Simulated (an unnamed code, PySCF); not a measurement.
Species: acetone, C3H6O (charge 0, singlet). 
Geometry from a B3LYP-D3(BJ)/def2-TZVP (unnamed code) optimisation:
```
C
O 1 1.2088
C 1 1.5128 2 121.80
H 3 1.0873 1 110.09 2 0.36
H 3 1.0930 4 109.79 1 -121.49
H 3 1.0930 4 109.75 5 -117.13
C 1 1.5128 2 121.80 3 180.00
H 7 1.0873 1 110.09 2 0.36
H 7 1.0930 8 109.79 1 -121.49
H 7 1.0930 8 109.75 9 -117.13
```
Charge 0, spin multiplicity 1.


Quantity: enthalpy of formation at 298 K (from the atomisation energy, B3LYP-D3(BJ)/def2-TZVP harmonic zero-point and thermal terms from PySCF, and the atoms' enthalpies of formation in the G2/97 table; no spin-orbit terms, and no core term in the frozen-core levels), in eV. Cores are frozen in the correlated levels unless marked. UHF or UKS for open shells. Spin-orbit coupling is left out. No relativistic terms. The coupled-cluster limit lacks core correlation, which all-electron functionals hold. CBS(X,Y): correlation extrapolated as X^-3; Hartree-Fock from the larger set. [CCSD(T)-MP2]/basis is that difference in the basis named.

```json
[
 {"level": "HF/6-31G", "program": "unnamed code", "enthalpy of formation at 298 K (eV)": "11.05"}
]
```

Task: What does RI-MP2/CBS(cc-pVTZ,cc-pVQZ)+[CCSD(T)-MP2]/cc-pVTZ (unnamed code) give?

Result: -2.21 eV, so HF/6-31G differs from it by 13.26 eV.
